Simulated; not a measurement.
# SiH4Cl radical: a reaction over two bond lengths

A grid of calculations on the system ClH₃Si + H, spin multiplicity 2, to see where the energy is lowest and how it rises around there.

Computed with an electronic-structure code. Level: UKS PBE0-D4/def2-SVP.

**1. Reference run: SiH4Cl radical, relaxed**

File input.yaml:

```yaml
crystal:
  periodic: [false, false, false]
  atoms:
    - { symbol: Cl, position_ang: [0.04189, -1.590589, -1.328715] }
    - { symbol: Si, position_ang: [0.066801, 0.298788, 0.235201] }
    - { symbol: H, position_ang: [-1.024888, -0.710329, -0.389949] }
    - { symbol: H, position_ang: [0.675133, 1.218485, -0.775664] }
    - { symbol: H, position_ang: [-0.824485, 1.152641, 1.132785] }
    - { symbol: H, position_ang: [1.065548, -0.368996, 1.126341] }
magnetization:
  spin_polarized: true
  initial_magnetization: 1
basis:
  gaussian: { orbitals: def2-SVP }
hamiltonian:
  xc: pbe0
  dispersion: d4
output:
  forces: true
relax:
  f_tol: 0.02
  max_steps: 120
  constraints: [{ distance: [0, 2] }, { distance: [0, 1] }]
  escape_saddle: false
```

Command:

```bash
> dft run input.yaml --threads 1 --pin off --max-ram 2560MiB --backend cpu --events-out ev --progress --plain --runs-dir out
```

Log:

```text
Warning: RAYON_NUM_THREADS=1 ignored (pool sized by the plan → 1); use --threads N
The last accepted step is kept in <dir> (removed where the run ends without a failure and the disk answers)
Engine: dft, x86_64-unknown-linux-gnu
Functional definition: PBE0
  parameter a = 0.25
  parameter kappa = 0.804
  parameter beta = 0.06672455060314922
  exchange = (1 - a)*pbe_x(kappa = kappa, mu = beta*pi^2/3) + a*exact_x
  correlation = pbe_c(beta = beta)
569 factors; integrals over basis functions are off by at most 3.3e-4 eV
mean field evaluation 1: about -20448.9635 eV, gradient 5.2e0 eV
mean field evaluation 2: about -20449.1405 eV, gradient 2.1e0 eV
mean field evaluation 4: about -20449.1703 eV, gradient 2.8e-1 eV
mean field evaluation 8: about -20449.1712 eV, gradient 3.9e-3 eV
mean field -20449.17118500 eV, -751.4931801027 hartree, gradient 7.7e-5 eV, S^2 0.753389; 0 other end points of the search recorded, 0 dependent functions left out
the calculation of the forces begins
reference -20449.17120605 eV, -751.4931808762 hartree; 18, 17 occupied and 38, 39 virtual orbitals, 569 factors
relax step   1: F+E_penalty+E_count = -20449.24511711 eV  Δ(F+E_penalty+E_count) = +0.000e0 eV  max|allowed force component| = 1.513e-1 eV/Å  Δτ_max = 0.0000 Å  (23 SCF iters, accepted)
  distance Cl 0 - H 2 held at 1.671572 Å   reaction = -6.0078e-1 eV/Å
  distance Cl 0 - Si 1 held at 2.452794 Å   reaction = -9.2112e-1 eV/Å
these checks for a lower state are left out or cut short: starts, cluster_reference, orbital_swaps, neighbouring_geometries, increment
569 factors; integrals over basis functions are off by at most 3.3e-4 eV
mean field evaluation 16: about -20449.1770 eV, gradient 8.5e-3 eV
mean field -20449.17697486 eV, -751.4933928760 hartree, gradient 3.3e-5 eV, S^2 0.753351; 0 other end points of the search recorded, 0 dependent functions left out
the calculation of the forces begins
reference -20449.17699586 eV, -751.4933936478 hartree; 18, 17 occupied and 38, 39 virtual orbitals, 569 factors
relax step   2: F+E_penalty+E_count = -20449.25097522 eV  Δ(F+E_penalty+E_count) = -5.858e-3 eV  max|allowed force component| = 4.497e-2 eV/Å  Δτ_max = 0.0167 Å  (24 SCF iters, accepted)
  distance Cl 0 - H 2 held at 1.671572 Å   reaction = -6.3625e-1 eV/Å
  distance Cl 0 - Si 1 held at 2.452794 Å   reaction = -8.8022e-1 eV/Å
these checks for a lower state are left out or cut short: starts, cluster_reference, orbital_swaps, neighbouring_geometries, increment
569 factors; integrals over basis functions are off by at most 3.2e-4 eV
mean field -20449.17743771 eV, -751.4934098856 hartree, gradient 1.6e-5 eV, S^2 0.753357; 0 other end points of the search recorded, 0 dependent functions left out
the calculation of the forces begins
reference -20449.17745871 eV, -751.4934106574 hartree; 18, 17 occupied and 38, 39 virtual orbitals, 569 factors
relax step   3: F+E_penalty+E_count = -20449.25142412 eV  Δ(F+E_penalty+E_count) = -4.489e-4 eV  max|allowed force component| = 1.213e-2 eV/Å  Δτ_max = 0.0063 Å  (23 SCF iters, accepted)
  distance Cl 0 - H 2 held at 1.671572 Å   reaction = -6.4029e-1 eV/Å
  distance Cl 0 - Si 1 held at 2.452794 Å   reaction = -8.8484e-1 eV/Å
569 factors; integrals over basis functions are off by at most 3.2e-4 eV
mean field evaluation 32: about -20449.1774 eV, gradient 6.5e-2 eV
mean field -20449.17743771 eV, -751.4934098856 hartree, gradient 1.6e-5 eV, S^2 0.753357; 1 other end points of the search recorded, 0 dependent functions left out
the calculation of the forces begins
reference -20449.17745871 eV, -751.4934106574 hartree; 18, 17 occupied and 38, 39 virtual orbitals, 569 factors
Total energy: -20449.25144512 eV, -751.4961296077 hartree
Atom 0 at     0.048932    -1.584283    -1.327086 Å, force     0.400008    -1.018741    -0.928082 eV/Å
Atom 1 at     0.061550     0.302779     0.239769 Å, force     0.004630     0.680834     0.564444 eV/Å
Atom 2 at    -1.010394    -0.701066    -0.382676 Å, force    -0.402810     0.339399     0.364635 eV/Å
Atom 3 at     0.664846     1.203679    -0.774181 Å, force     0.004659     0.000664    -0.006971 eV/Å
Atom 4 at    -0.816972     1.151442     1.128945 Å, force    -0.012133     0.004118     0.004896 eV/Å
Atom 5 at     1.052037    -0.372550     1.115227 Å, force     0.005645    -0.006274     0.001078 eV/Å
Dipole moment:    -0.037222     0.167991     0.147179 e Å
```

It took 6.9 s on 1 thread of Intel Xeon Platinum 8375C at 2.90GHz (Ice Lake), shared host; peak memory 0.15 GiB.

Relaxation path:

```tsv
step	energy from step 1 (eV)	largest force component (eV/Å)
1	0.0000	0.1513
2	-0.0059	0.0450
3	-0.0063	0.0121
```

Distances of close pairs at the start and the end, largest changes first:

```tsv
bond	before (Å)	after (Å)	change (Å)
Si2–H3	1.613	1.595	-0.018
Si2–H5	1.526	1.511	-0.015
Si2–H4	1.496	1.484	-0.011
Si2–H6	1.496	1.484	-0.011
```

**2. The grid**

The axes are (1) distance Cl1–H3 (bond that forms): 13 values from 1.197 to 2.697 Å; (2) distance Cl1–Si2 (bond that breaks): 13 values from 1.917 to 3.117 Å.

Relaxed at each point: all other coordinates. Energies count from a guessed transition structure relaxed with its forming and breaking bonds held. Points are written as (first, second).

Below, 3 of the grid's runs; all are launched alike.

**3. The run at (1.357 Å, 1.971 Å)**

File input.yaml:

```yaml
crystal:
  periodic: [false, false, false]
  atoms:
    - { symbol: Cl, position_ang: [-0.757651, -0.764806, -0.826335] }
    - { symbol: Si, position_ang: [0.346032, 0.341619, 0.374727] }
    - { symbol: H, position_ang: [-1.528183, -1.512472, -1.656228] }
    - { symbol: H, position_ang: [0.921398, 1.512602, -0.352454] }
    - { symbol: H, position_ang: [-0.463313, 0.866595, 1.515077] }
    - { symbol: H, position_ang: [1.481718, -0.443537, 0.94521] }
magnetization:
  spin_polarized: true
  initial_magnetization: 1
basis:
  gaussian: { orbitals: def2-SVP }
hamiltonian:
  xc: pbe0
  dispersion: d4
output:
  forces: true
relax:
  f_tol: 0.02
  max_steps: 50
  escape_saddle: false
  constraints: [{ distance: [0, 2] }, { distance: [0, 1] }]
```

Command:

```bash
> dft run input.yaml --threads 1 --pin off --max-ram 2560MiB --backend cpu --events-out ev --progress --plain --runs-dir out
```

Log:

```text
Warning: RAYON_NUM_THREADS=1 ignored (pool sized by the plan → 1); use --threads N
[... 8 set-up lines as earlier in the session ...]
567 factors; integrals over basis functions are off by at most 2.1e-4 eV
mean field evaluation 1: about -20447.4736 eV, gradient 6.4e0 eV
mean field evaluation 2: about -20447.7830 eV, gradient 4.2e0 eV
mean field evaluation 4: about -20447.9270 eV, gradient 3.7e-1 eV
mean field evaluation 8: about -20447.9279 eV, gradient 7.3e-3 eV
mean field -20447.92793549 eV, -751.4474915258 hartree, gradient 5.9e-5 eV, S^2 0.754823; 0 other end points of the search recorded, 0 dependent functions left out
the calculation of the forces begins
reference -20447.92796175 eV, -751.4474924909 hartree; 18, 17 occupied and 38, 39 virtual orbitals, 567 factors
relax step   1: F+E_penalty+E_count = -20448.00339076 eV  Δ(F+E_penalty+E_count) = +0.000e0 eV  max|allowed force component| = 7.296e-2 eV/Å  Δτ_max = 0.0000 Å  (23 SCF iters, accepted)
  distance Cl 0 - H 2 held at 1.356999 Å   reaction = -4.7322e0 eV/Å
  distance Cl 0 - Si 1 held at 1.971000 Å   reaction = -5.4234e0 eV/Å
these checks for a lower state are left out or cut short: starts, cluster_reference, orbital_swaps, neighbouring_geometries, increment
567 factors; integrals over basis functions are off by at most 2.1e-4 eV
mean field evaluation 16: about -20447.9298 eV, gradient 7.6e-3 eV
mean field -20447.92984927 eV, -751.4475618562 hartree, gradient 7.1e-6 eV, S^2 0.754811; 0 other end points of the search recorded, 0 dependent functions left out
the calculation of the forces begins
reference -20447.92987540 eV, -751.4475628165 hartree; 18, 17 occupied and 38, 39 virtual orbitals, 567 factors
relax step   2: F+E_penalty+E_count = -20448.00539870 eV  Δ(F+E_penalty+E_count) = -2.008e-3 eV  max|allowed force component| = 2.266e-2 eV/Å  Δτ_max = 0.0180 Å  (25 SCF iters, accepted)
  distance Cl 0 - H 2 held at 1.356999 Å   reaction = -4.6894e0 eV/Å
  distance Cl 0 - Si 1 held at 1.971000 Å   reaction = -5.3354e0 eV/Å
these checks for a lower state are left out or cut short: starts, cluster_reference, orbital_swaps, neighbouring_geometries, increment
567 factors; integrals over basis functions are off by at most 2.1e-4 eV
mean field -20447.93009283 eV, -751.4475708066 hartree, gradient 5.8e-5 eV, S^2 0.754813; 0 other end points of the search recorded, 0 dependent functions left out
the calculation of the forces begins
reference -20447.93011899 eV, -751.4475717680 hartree; 18, 17 occupied and 38, 39 virtual orbitals, 567 factors
relax step   3: F+E_penalty+E_count = -20448.00561947 eV  Δ(F+E_penalty+E_count) = -2.208e-4 eV  max|allowed force component| = 2.937e-4 eV/Å  Δτ_max = 0.0043 Å  (20 SCF iters, accepted)
  distance Cl 0 - H 2 held at 1.356999 Å   reaction = -4.7004e0 eV/Å
  distance Cl 0 - Si 1 held at 1.971000 Å   reaction = -5.3570e0 eV/Å
567 factors; integrals over basis functions are off by at most 2.1e-4 eV
mean field evaluation 32: about -20447.9301 eV, gradient 7.6e-3 eV
mean field -20447.93009283 eV, -751.4475708066 hartree, gradient 5.8e-5 eV, S^2 0.754813; 1 other end points of the search recorded, 0 dependent functions left out
the calculation of the forces begins
reference -20447.93011899 eV, -751.4475717680 hartree; 18, 17 occupied and 38, 39 virtual orbitals, 567 factors
Total energy: -20448.00564564 eV, -751.4503473211 hartree
Atom 0 at    -0.752195    -0.758969    -0.820272 Å, force    -0.331725    -0.415839    -0.389998 eV/Å
Atom 1 at     0.351788     0.347063     0.380876 Å, force     3.000457     3.006373     3.264656 eV/Å
Atom 2 at    -1.522648    -1.506745    -1.650140 Å, force    -2.668601    -2.590032    -2.874387 eV/Å
Atom 3 at     0.917385     1.512453    -0.365553 Å, force    -0.000162    -0.000274     0.000042 eV/Å
Atom 4 at    -0.476276     0.862269     1.514040 Å, force     0.000065    -0.000169    -0.000268 eV/Å
Atom 5 at     1.481948    -0.456069     0.941045 Å, force    -0.000033    -0.000060    -0.000045 eV/Å
Dipole moment:     0.031045     0.030581     0.033594 e Å
```

Wall time 8.5 s (1 thread of Intel Xeon Platinum 8375C at 2.90GHz (Ice Lake), shared host); peak memory 0.15 GiB.

Along the way:

```tsv
step	energy from step 1 (eV)	largest force component (eV/Å)
1	0.0000	0.0730
2	-0.0020	0.0227
3	-0.0022	0.0003
```

Close pairs (by a distance rule), those that changed most:

```tsv
bond	before (Å)	after (Å)	change (Å)
Si2–H6	1.494	1.495	+0.001
Si2–H4	1.494	1.495	+0.001
Si2–H5	1.494	1.495	+0.001
Cl1–Si2	1.971	1.971	+0.000
Cl1–H3	1.357	1.357	+0.000
```

On the map this point reads 120 kJ/mol.

(Part 1 of 2 ends here.)
